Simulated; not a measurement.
Input file for the program: R-CAM-B3LYP/def2-TZVPPD on H2O (SMILES O) with ghost functions. Files ending in .json are basis or fitting sets from the Basis Set Exchange.

Input:
```yaml
crystal:
  periodic: [false, false, false]
  atoms:
    - {symbol: O, position_ang: [0.00022537, -0.21345303, 3.45195495]}
    - {symbol: H, position_ang: [0.16470646, 0.71532049, 3.21998386]}
    - {symbol: H, position_ang: [-0.87118363, -0.23942086, 3.86946610]}
basis:
  gaussian:
    orbitals: def2-TZVPPD.json
    ghost_atoms:
      - {symbol: Ga, position_ang: [-0.02731395, -1.20651865, 1.50893176]}
      - {symbol: I, position_ang: [-0.16180392, 1.06806160, 0.28493848]}
      - {symbol: H, position_ang: [1.39649928, -1.83709612, 1.48392398]}
      - {symbol: H, position_ang: [-1.41062723, -1.91961830, 1.66194848]}
hamiltonian:
  xc: {name: CAM-B3LYP}
scf: {lower_state_search: off}
```

The head of its log:

```
WARN dft: RAYON_NUM_THREADS=1 ignored (pool sized by the plan → 1); use --threads N
Functional definition: CAM-B3LYP
these checks for a lower state are left out or cut short: stability, starts, cluster_reference, orbital_swaps, neighbouring_geometries, increment
integrals: 0.20 GiB planned
1114 factors; their error is unknown
integrals: 0.23 GiB planned
314 factors; integrals over basis functions are off by at most 8.9e-5 eV
mean field: 1.20 GiB planned
mean field evaluation 1: about -2076.2782 eV, gradient 4.9e1 eV
mean field evaluation 2: about -2072.8157 eV, gradient 6.7e1 eV
```

Task: Predict the final total energy.

Result: -76.4412 hartree.
